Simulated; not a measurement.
Compare A (`c1cnoc1`) with its isomer B (`C#COC=N`).

Gas-phase electronic energies from the program, PBE0-D4/def2-TZVP geometries. CCSD(T)/CBS is the MP2 limit (def2-TZVPP, def2-QZVPP) plus CCSD(T) − MP2 in def2-TZVPP, frozen cores. DFT in def2-TZVPP. B3LYP here is the variant with VWN-RPA as its local correlation; programs differ in this. Each species was taken in one conformer, which may not be the lowest.

**Question.** Which is lower in electronic energy at CCSD(T)/CBS, and by how much? (An estimate is asked.)

**Answer.** The program gave: A, by 124.2 kJ/mol.

**Question.** Give E(B) − E(A) in kJ/mol with MP2/def2-TZVPP, LDA (SPW92), CCSD(T)/def2-SVP, B3LYP, B3LYP-D4, CCSD/def2-TZVPP, PBE-D4. (Estimate.)

**Answer.** The program gave: MP2/def2-TZVPP 133.1, LDA (SPW92) 164.4, CCSD(T)/def2-SVP 130.2, B3LYP 118.7, B3LYP-D4 121.3, CCSD/def2-TZVPP 117.0, PBE-D4 145.4. None reverses the order clearly.

**Question.** Does the order hold for the free energy at 298.15 K (harmonic terms from PBE0-D4)? (Best estimate.)

**Answer.** The program gave: Yes: G(B) − G(A) = +110.5 kJ/mol, for one conformer each.

Largest T1 diagnostic: 0.016.

At CCSD(T), def2-SVP lies +6.0 kJ/mol from the extrapolated value and def2-TZVPP +0.7 kJ/mol. Leaving LDA and LC-ωPBE aside and taking each functional with its dispersion term where it has one, the values, not all of them listed here, spread over 29.1 kJ/mol, from BLYP-D4 to HSE06-D4. LDA lies +20.4 kJ/mol from PBE without D4.

Wall-clock times of runs on species here (8 atoms): BLYP-D4/def2-TZVPP single point (2 runs), 1 to 2.3 s each; PBE0-D4/def2-TZVPP single point (2 runs), 1.2 to 2.9 s each; MP2/def2-QZVPP single point (2 runs), 9.5 to 20 s each; PBE0-D4/def2-TZVP vibrational analysis (2 runs), 50 s to 1.8 min each. They ran on 2 to 4 threads of Arm Neoverse V1 or Arm Neoverse V2. The hosts were shared with other jobs. The program was a development build.
